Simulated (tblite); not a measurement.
**doublet C5H5N+ at 3 levels**

Aim: a comparison of 3 runs (IPEA1-xTB, GFN2-xTB, GFN1-xTB) of doublet C5H5N+. 

The calculation is run with tblite 0.8.0.

10 further runs of the same task are left out: 10 set aside as unsound or not needed.

### 1 The system as given

C5H5N+ has 11 atoms, charge +1, and is taken as a doublet. SMILES of the parent species: `N=C1C=CC=C1`. Geometry: relaxed at GFN2-xTB. That shape belongs to the parent species and isn't relaxed for this state.

Bond lengths: N1–C2 1.262 Å, C2–C3 1.482 Å, C3–C4 1.337 Å, C4–C5 1.470 Å, C2–C6 1.476 Å, C5–C6 1.337 Å, N1–H7 1.019 Å, C3–H8 1.074 Å, C4–H9 1.076 Å, C5–H10 1.075 Å, C6–H11 1.072 Å. Some angles: N1–C2–C3 130.9°, N1–C2–C6 123.6°, C3–C2–C6 105.6°, C2–C3–C4 107.8°, C3–C4–C5 109.3°, C4–C5–C6 109.3°, C2–C6–C5 108.0°, C2–N1–H7 115.1°, C2–C3–H8 123.9°, C4–C3–H8 128.3°.

### 2 Energy and gradient at IPEA1-xTB (run 1)

script.py reads:

```python
"""IPEA1-xTB energy and gradient with ASE"""
import json
import numpy as np
from ase import Atom, Atoms
from tblite.ase import TBLite
from ase.units import kJ, mol as mol_
from ase.units import Debye

mol = Atoms([
    Atom("N", (-0.557390, -1.583290, -1.421230)),
    Atom("C", (-0.237720, -0.671170, -0.609210)),
    Atom("C", (0.099720, -0.730830, 0.832500)),
    Atom("C", (0.368410, 0.513120, 1.241740)),
    Atom("C", (0.222030, 1.439620, 0.109270)),
    Atom("C", (-0.132420, 0.753120, -0.981700)),
    Atom("H", (-0.589670, -2.521790, -1.025310)),
    Atom("H", (0.113770, -1.638510, 1.406940)),
    Atom("H", (0.649300, 0.829280, 2.230710)),
    Atom("H", (0.385610, 2.499200, 0.190300)),
    Atom("H", (-0.321640, 1.111260, -1.974020)),
])
start = mol.get_positions()

mol.calc = TBLite(
    method="IPEA1-xTB",
    charge=1,
    multiplicity=2,
    accuracy=0.1,
    spin_polarization=1.0,
)
print(f"Energy: {mol.get_potential_energy() / (kJ / mol_):.6f} kJ/mol")
print(f"Dipole: {np.linalg.norm(mol.get_dipole_moment()) / Debye:.4f} D")
for a, q in zip(mol, mol.get_charges()):
    print(f"{a.symbol}{a.index + 1} {q:+.4f}")
print("Forces (eV/angstrom):")
for a, F in zip(mol, mol.get_forces()):
    print(f"{a.symbol:<2} {F[0]:11.6f} {F[1]:11.6f} {F[2]:11.6f}")
json.dump(dict(energy=mol.get_potential_energy(), forces=mol.get_forces().tolist(), dipole=mol.get_dipole_moment().tolist(), charges=mol.get_charges().tolist(),
               symbols=mol.get_chemical_symbols(), start=start.tolist(), final=mol.positions.tolist()), open("results.json", "w"))
```

On the command line:

```bash
$ python script.py
```

Log:

```text
------------------------------------------------------------
  cycle        total energy    energy error   density error
------------------------------------------------------------
      1     -17.83665496526  -1.8224647E+01   3.9546723E-01
      2     -17.59185259505   2.4480237E-01   3.3278462E-01
      3     -17.80605137729  -2.1419878E-01   2.1356805E-01
      4     -18.01196767556  -2.0591630E-01   7.1766762E-02
      5     -18.03568053019  -2.3712855E-02   5.3424113E-02
      6     -18.04423662552  -8.5560953E-03   4.1644801E-02
      7     -18.02804904082   1.6187585E-02   6.0703713E-02
      8     -18.04968081901  -2.1631778E-02   2.4886061E-02
      9     -18.05238968114  -2.7088621E-03   1.4878887E-02
     10     -18.05254374538  -1.5406423E-04   1.4116532E-02
     11     -18.05380851829  -1.2647729E-03   2.2123554E-03
     12     -18.05384454914  -3.6030848E-05   3.1234157E-04
     13     -18.05382256803   2.1981108E-05   1.7658832E-03
     14     -18.05383629943  -1.3731400E-05   1.1104064E-03
     15     -18.05384436390  -8.0644699E-06   3.2666846E-04
     16     -18.05384479757  -4.3367289E-07   2.0114035E-04
     17     -18.05384507355  -2.7597537E-07   2.7394117E-05
     18     -18.05384507786  -4.3149626E-09   9.3768202E-06
     19     -18.05384507849  -6.2315664E-10   4.6292111E-07
------------------------------------------------------------

 total:                                   0.024 sec
Energy: -47400.363732 kJ/mol
Dipole: 2.4520 D
N1 -0.1840
C2 +0.1346
C3 +0.0730
C4 +0.0590
C5 +0.0601
C6 +0.0773
H7 +0.2320
H8 +0.1395
H9 +0.1363
H10 +0.1344
H11 +0.1378
Forces (eV/angstrom):
N     0.337198    0.471486    1.113995
C    -0.318043   -0.241909   -1.187413
C    -0.475224   -1.909894   -0.918663
C     0.305752    3.072957   -0.444220
C     0.825917    0.514047    3.124257
C    -0.571437   -1.676598   -1.401963
H    -0.121705   -0.361715   -0.285613
H    -0.015664   -0.105630    0.001604
H     0.039565    0.047845    0.134180
H     0.027268    0.133846    0.038799
H    -0.033628    0.055566   -0.174963
```

Run time: 0.27 s. Hardware: 1 thread of Intel Xeon at 2.70GHz, shared host.

### 3 Energy and gradient at GFN2-xTB (run 2)

input.xyz reads:

```xyz
11
start geometry
N     -0.557390    -1.583290    -1.421230
C     -0.237720    -0.671170    -0.609210
C      0.099720    -0.730830     0.832500
C      0.368410     0.513120     1.241740
C      0.222030     1.439620     0.109270
C     -0.132420     0.753120    -0.981700
H     -0.589670    -2.521790    -1.025310
H      0.113770    -1.638510     1.406940
H      0.649300     0.829280     2.230710
H      0.385610     2.499200     0.190300
H     -0.321640     1.111260    -1.974020
```

job.py reads:

```python
"""GFN2-xTB energy and gradient"""
import json
import numpy as np
from tblite.interface import Calculator
from tblite.interface import symbols_to_numbers

symbols = list(map(str, np.loadtxt("input.xyz", skiprows=2, usecols=0, dtype=str, ndmin=1)))
numbers = np.array(symbols_to_numbers(symbols))
positions = np.loadtxt("input.xyz", skiprows=2, usecols=(1, 2, 3), ndmin=2) / 0.52917721

tb = Calculator("GFN2-xTB", numbers, positions, charge=1, uhf=1)
tb.set("accuracy", 0.1)
tb.add("spin-polarization", 1.0)
res = tb.singlepoint()

print(f"E(total): {res.get('energy'):.8f} Eh")
eps = np.atleast_2d(res.get("orbital-energies")) * 27.211386
occ = np.atleast_2d(res.get("orbital-occupations"))
filled = occ.sum(axis=0) if eps.shape[0] == 1 else occ[0]
homo = np.nonzero(filled > 0.5)[0].max()
print("  MO   occupation   energy/eV")
for i in range(max(0, homo - 4), min(eps.shape[1], homo + 5)):
    print(f"{i + 1:4d} {filled[i]:10.4f} {eps[0, i]:12.4f}")
mu = res.get("dipole") * 2.541746
print(f"|mu|: {np.linalg.norm(mu):.4f} D, components " + " ".join(f"{c:.4f}" for c in mu))
q = res.get("charges")
g = res.get("gradient")
print("atom     charge      dE/dx        dE/dy        dE/dz   (Eh/bohr)")
for i, s in enumerate(symbols):
    print(f"{s:<2}{i + 1:<3} {q[i]:9.4f} {g[i, 0]:12.7f} {g[i, 1]:12.7f} {g[i, 2]:12.7f}")
print(f"gradient norm {np.linalg.norm(g):.6f} Eh/bohr")
out = {k: np.asarray(res.get(k)).tolist() for k in ("energy", "gradient", "charges", "dipole", "orbital-energies", "orbital-occupations")}
out.update(symbols=symbols, positions=(positions * 0.529177210903).tolist())
json.dump(out, open("results.json", "w"))
```

On the command line:

```bash
$ python job.py
```

Log:

```text
------------------------------------------------------------
  cycle        total energy    energy error   density error
------------------------------------------------------------
      1     -15.56582907448  -1.5855620E+01   1.3945795E-01
      2     -15.57870500662  -1.2875932E-02   8.5678651E-02
      3     -15.50740844163   7.1296565E-02   7.0933310E-02
[... 15 lines of this table left out ...]
     19     -15.58498976739  -8.7630170E-10   1.4821305E-06
------------------------------------------------------------

 total:                                   0.018 sec
E(total): -15.58498977 Eh
  MO   occupation   energy/eV
  11     1.0000     -18.8418
  12     1.0000     -18.7736
  13     1.0000     -18.4246
[... 6 lines of this table left out ...]
|mu|: 1.1216 D, components 0.0714 -0.8213 0.7606
atom     charge      dE/dx        dE/dy        dE/dz   (Eh/bohr)
N 1     -0.0802   -0.0096195   -0.0079189   -0.0352601
C 2      0.1575    0.0083454    0.0094073    0.0294089
C 3      0.0090    0.0023149    0.0175780   -0.0000382
[... 7 lines of this table left out ...]
H 11     0.1493    0.0006735   -0.0004995    0.0031086
gradient norm 0.067515 Eh/bohr
```

Wall time 0.27 s (1 thread of Intel Xeon at 2.70GHz, shared host).

### 4 Energy and gradient at GFN1-xTB (run 3)

calc.py reads:

```python
import json
import numpy as np
from tblite.interface import Calculator

symbols = ["N", "C", "C", "C", "C", "C", "H", "H", "H", "H", "H"]
numbers = np.array([7, 6, 6, 6, 6, 6, 1, 1, 1, 1, 1])
positions = np.array([  # bohr
    [-1.053314, -2.991984, -2.685735],
    [-0.449226, -1.268327, -1.151240],
    [0.188443, -1.381069, 1.573197],
    [0.696194, 0.969656, 2.346549],
    [0.419576, 2.720488, 0.206490],
    [-0.250238, 1.423191, -1.855144],
    [-1.114315, -4.765492, -1.937555],
    [0.214994, -3.096335, 2.658731],
    [1.226999, 1.567112, 4.215431],
    [0.728697, 4.722804, 0.359615],
    [-0.607812, 2.099977, -3.730357],
])

tb = Calculator("GFN1-xTB", numbers, positions, charge=1, uhf=1)
tb.set("accuracy", 0.1)
wfn = tb.singlepoint()

print(f"total energy: {wfn.get('energy') * 627.5095:.8f} kcal/mol")
eps = np.atleast_2d(wfn.get("orbital-energies")) * 27.211386
occ = np.atleast_2d(wfn.get("orbital-occupations"))
filled = occ.sum(axis=0) if eps.shape[0] == 1 else occ[0]
homo = np.nonzero(filled > 0.5)[0].max()
print("  MO   occupation   energy/eV")
for i in range(max(0, homo - 4), min(eps.shape[1], homo + 5)):
    print(f"{i + 1:4d} {filled[i]:10.4f} {eps[0, i]:12.4f}")
mu = wfn.get("dipole") * 2.541746
print(f"Dipole moment: {np.linalg.norm(mu):.4f} D, components " + " ".join(f"{c:.4f}" for c in mu))
q = wfn.get("charges")
g = wfn.get("gradient")
print("atom     charge      dE/dx        dE/dy        dE/dz   (Eh/bohr)")
for i, s in enumerate(symbols):
    print(f"{s:<2}{i + 1:<3} {q[i]:9.4f} {g[i, 0]:12.7f} {g[i, 1]:12.7f} {g[i, 2]:12.7f}")
print(f"gradient norm {np.linalg.norm(g):.6f} Eh/bohr")
out = {k: np.asarray(wfn.get(k)).tolist() for k in ("energy", "gradient", "charges", "dipole", "orbital-energies", "orbital-occupations")}
out.update(symbols=symbols, positions=(positions * 0.529177210903).tolist())
json.dump(out, open("results.json", "w"))
```

On the command line:

```bash
$ python calc.py
```

Log:

```text
------------------------------------------------------------
  cycle        total energy    energy error   density error
------------------------------------------------------------
      1     -15.76067578216  -1.6035446E+01   6.2414980E-01
      2     -15.62221458113   1.3846120E-01   4.7287368E-01
      3     -15.67310598953  -5.0891408E-02   3.1376315E-01
[... 13 lines of this table left out ...]
     17     -15.84429891134  -6.6169292E-11   7.2608393E-08
------------------------------------------------------------

 total:                                   0.009 sec
total energy: -9942.44808770 kcal/mol
  MO   occupation   energy/eV
  11     2.0000     -19.9858
  12     2.0000     -19.5800
  13     2.0000     -19.0038
[... 5 lines of this table left out ...]
  19     0.0000      -8.5986
Dipole moment: 1.5284 D, components 0.2348 -0.6694 1.3538
atom     charge      dE/dx        dE/dy        dE/dz   (Eh/bohr)
N 1     -0.2012   -0.0049682   -0.0036405   -0.0183464
C 2      0.2084    0.0044392    0.0015071    0.0176121
C 3      0.0509    0.0060303    0.0252889    0.0110691
[... 7 lines of this table left out ...]
H 11     0.1263    0.0011316   -0.0022224    0.0060202
gradient norm 0.076722 Eh/bohr
```

Wall time 0.19 s (1 thread of Intel Xeon at 2.70GHz, shared host).

### 5 Overview of the runs

```csv
run,level,spin polarization,energy (Eh),largest force (eV/Å),wall time
1,IPEA1-xTB,1,-18.053845,3.272,0.27 s
2,GFN2-xTB,1,-15.584990,1.923,0.27 s
3,GFN1-xTB,–,-15.844299,2.190,0.19 s
```

### 6 Summary of results

| quantity | value |
| --- | --- |
| run 3: total energy | -15.84430 Eh |
| run 3: HOMO energy (as the program lists it) | -17.99 eV |
| run 3: LUMO energy (as the program lists it) | -15.59 eV |
| run 3: largest force on an atom | 2.190 eV/Å |

**Reading.** Force-field and semi-empirical energies have zeros of their own, so their totals don't compare. All runs together took 0.73 s, the longest 0.27 s.
